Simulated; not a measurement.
Stretching the S1–S2 bond in S2 (multiplicity 3 held). Energies count from the point at 1.904 Å.


Restricted levels (R-, RO-) in cc, def2 and unpolarised 6-31G sets keep to the state of the molecule at rest. Unrestricted levels (U-) break spin symmetry where that is lower. Active spaces are followed from rest. Levels need not reach the same state.

Correlated levels freeze the cores.

Programs: an electronic-structure code. Values without a source in brackets are computed.

Energies in eV.

| R (Å) | RO-HF/cc-pV(T+d)Z | U-PBE/cc-pV(T+d)Z | U-CCSD/cc-pV(T+d)Z | CASSCF(12,8)/cc-pV(T+d)Z | FIC-NEVPT4(SD) on CASSCF(12,8)/cc-pV(T+d)Z | FIC-MRCISD+Q on CASSCF(12,8)/cc-pV(T+d)Z |
|---|---|---|---|---|---|---|
| 1.523 | 4.01 | 4.41 | 4.36 | 4.62 | 4.50 | 4.49 |
| 1.713 | 0.52 | 0.80 | 0.73 | 0.90 | 0.80 | 0.80 |
| 1.904 | 0.00 | 0.00 | 0.00 | 0.00 | 0.00 | 0.00 |
| 2.094 | 0.73 | 0.37 | 0.51 | 0.28 | 0.37 | 0.37 |
| 2.284 | 1.93 | 1.15 | 1.42 | 0.98 | 1.15 | 1.14 |
| 2.570 | 3.88 | 2.47 | 2.78 | 2.11 | 2.38 | 2.37 |
| 2.856 | 5.63 | 3.62 | 3.71 | 2.93 | 3.32 | 3.31 |
| 3.331 | 7.88 | 4.78 | 4.20 | 3.35 | 4.00 | 3.96 |
| 3.807 | ___ | 5.14 | 4.29 | 3.39 | 4.09 | 4.05 |
| 4.378 | 10.57 | 5.31 | 4.30 | 3.39 | 4.11 | 4.07 |
| 5.140 | 11.49 | 5.37 | 4.31 | 3.39 | 4.12 | 4.07 |
| 6.092 | ___ | 5.39 | 4.32 | 3.39 | 4.12 | 4.08 |
| 7.615 | ___ | 5.39 | 4.32 | 3.39 | 4.12 | 4.08 |

Some entries are withheld; supply them.


- 6.092, RO-HF/cc-pV(T+d)Z: 12.13
- 3.807, RO-HF/cc-pV(T+d)Z: 9.39
- 7.615, RO-HF/cc-pV(T+d)Z: 12.67

Doubts at one or more of the structures used: a restricted determinant that unrestricted orbitals would lower (RO-HF/cc-pV(T+d)Z); a spin-contaminated determinant (U-PBE/cc-pV(T+d)Z, U-CCSD/cc-pV(T+d)Z); T1 above 0.05 (U-CCSD/cc-pV(T+d)Z); the program's own flag: large difference (U-CCSD/cc-pV(T+d)Z).
